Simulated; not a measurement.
One change: `NC(N)(O)F` becomes `NC(N)(O)O`.

PBE0-D4/def2-TZVP geometries, multiplicity 1. Each molecule was computed in one conformer, which needn't be the lowest.

| property | `NC(N)(O)F` |
| --- | --- |
| LUMO energy (PBE0/def2-TZVPP) / eV | 0.79 |
| LUMO energy (B3LYP/def2-TZVPP) / eV | 0.39 |
| size of the dipole moment (ωB97M-V/def2-TZVPP) / D | 2.38 |
| HOMO energy (ωB97M-V/def2-TZVPP) / eV | -10.12 |
| size of the dipole moment (B3LYP/def2-TZVPP) / D | 2.39 |
| HOMO–LUMO gap (ωB97M-V/def2-TZVPP) / eV | 12.28 |

What does the change do to each property? (Estimate.)

The calculation gave: 
```tsv
property	`NC(N)(O)O`	shift
LUMO energy (PBE0/def2-TZVPP) / eV	0.74	-0.05
LUMO energy (B3LYP/def2-TZVPP) / eV	0.35	-0.04
size of the dipole moment (ωB97M-V/def2-TZVPP) / D	2.23	-0.15
HOMO energy (ωB97M-V/def2-TZVPP) / eV	-9.91	0.21
size of the dipole moment (B3LYP/def2-TZVPP) / D	2.22	-0.17
HOMO–LUMO gap (ωB97M-V/def2-TZVPP) / eV	12.03	-0.25
```

With PBE0 the HOMO rises by 0.21 eV and the LUMO falls by 0.05 eV, so the gap narrows by about 0.26 eV. PBE moves the HOMO by 0.20 eV and ωB97M-V by 0.21 eV. The zero-point energy changes by 33.5 kJ/mol with +3 modes. Dipoles are sizes alone; their direction can turn.

Positive LUMOs are unbound, so they and the gaps depend on the basis.

B3LYP here is the variant with VWN-RPA as its local correlation; programs differ in this.

Wall-clock times of runs on species here (10 to 11 atoms): PBE0-D4/def2-TZVPP single point (2 runs), 2 s each; B97M-V/def2-TZVPP single point (2 runs), 6 to 6.5 s each; PBE0-D4/def2-TZVP relaxation (2 runs), 15 to 20 s each; PBE0-D4/def2-TZVP vibrational analysis (2 runs), 90 to 99 s each. They ran on 4 threads of Arm Neoverse V1 or Arm Neoverse V2. The hosts were shared, so the times are rough. The program was a development build.
